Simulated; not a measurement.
`CCC#CCC` + H₂O → ethanol + `C#CCC`  (formal hydrolysis of a C–C bond)

Gas-phase electronic energies from the program, PBE0-D4/def2-TZVP geometries. CCSD(T)/CBS is the MP2 limit (def2-TZVPP, def2-QZVPP) plus CCSD(T) − MP2 in def2-TZVPP, frozen cores. This one scheme is used for every species. DFT in def2-TZVPP. B3LYP here is the variant with VWN-RPA as its local correlation; programs differ in this. HSE06 is defined as in plane-wave codes. Each species was taken in one conformer, which may not be the lowest.

```tsv
level	ΔE (kJ/mol)	difference from CCSD(T)/CBS
revPBE-D4	65.2	-0.7
B97M-V	61.4	-4.5
B3LYP-D4	60.6	-5.3
r2SCANh-D4	63.0	-2.9
r2SCAN0-D4	64.6	-1.3
CAM-B3LYP-D4	58.2	-7.7
ωB97X-V	58.3	-7.6
ωB97M-V	59.9	-6.0
revPBE	59.8	-6.1
B3LYP	55.9	-10.0
HSE06	63.6	-2.3
BHLYP	56.6	-9.3
RPA@PBE/def2-TZVPP	57.2	-8.7
HF/def2-TZVPP	51.9	-14.0
SCS-MP2/def2-TZVPP	64.8	-1.1
MP2/CBS(def2)	75.0	9.1
CCSD(T)/CBS	65.9	0
```

Largest T1 diagnostic among the species: 0.011.

At CCSD(T), def2-SVP lies −10.9 kJ/mol from the extrapolated value and def2-TZVPP −3.5 kJ/mol. In def2-TZVPP, CCSD(T) changes the Hartree–Fock value by +10.5 kJ/mol (the triples alone add +1.1 kJ/mol) and MP2 changes it by +19.7 kJ/mol.

CCSD(T)/CBS has its own doubt, a few kJ/mol and more with outer-core shells, so smaller differences from it don't rank the levels.

Wall times of runs on species here (3 to 16 atoms): CCSD(T)/def2-QZVPP single point, 1.4 s on 2 threads; PBE0-D4/def2-TZVP vibrational analysis (4 runs), 0.8 s to 3.6 min each on 2 to 4 threads, plus one NVIDIA H100 GPU for one of the runs. They ran on AMD EPYC 7R13 or Arm Neoverse V1 (where recorded). Some hosts and some GPUs were shared with other jobs. The program was a development build.
